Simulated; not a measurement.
in.yaml

```yaml
crystal:
  periodic: [false, false, false]
  atoms:
    - {symbol: Si, position_ang: [-0.025995, 0.826014, 1.739012]}
    - {symbol: Ge, position_ang: [0.007166, -0.650241, 0.000000]}
    - {symbol: Si, position_ang: [-0.025995, 0.826015, -1.739011]}
    - {symbol: H, position_ang: [0.932233, 0.828877, 0.000000]}
basis:
  gaussian: {orbitals: STO-3G}
magnetization: {spin_polarized: false, initial_magnetization: 3}
correlation: {active_space: {ras: {orbitals: [5, 3, 5], electrons: 14, max_holes: 2, max_particles: 2}, fixed_orbitals: true}}
output: {forces: true}
```

```sh
$ dft run in.yaml --threads 1 --pin off --events-out ev --progress --plain --max-ram 2393MiB
```

Problem. One thing in this input was set wrong on purpose, beside settings that are merely unusual. What is the gravest fault, and what does the program do?

Solution. Electron count of the space is wrong. How the run ends: stopped by an error.
```
380 factors; integrals over basis functions are off by at most 1.8e-5 eV
mean field evaluation 1: about -71380.8197 eV, gradient 5.9e0 eV
mean field evaluation 2: about -71380.8459 eV, gradient 5.9e0 eV
mean field evaluation 4: about -71381.6557 eV, gradient 2.3e0 eV
mean field evaluation 8: about -71382.7882 eV, gradient 3.5e-1 eV
mean field evaluation 16: about -71382.7985 eV, gradient 1.9e-6 eV
mean field evaluation 32: about -71382.6364 eV, gradient 2.2e0 eV
mean field -71382.79851783 eV, -2623.2694605315 hartree, gradient 1.9e-6 eV, S^2 3.750000; 8 other end points of the search recorded, 0 dependent functions left out
reference -71382.79851783 eV, -2623.2694605315 hartree; 32, 29 occupied and 5, 8 virtual orbitals, 380 factors
Error: 14 electrons in 13 orbitals form no window around the highest filled level of the reference
```

Cost: the calculation behind this (4 atoms in its input) lasted 0.87 s of wall time on one thread of Arm Neoverse V2. The host was shared, so the time is rough. The program was a development build.
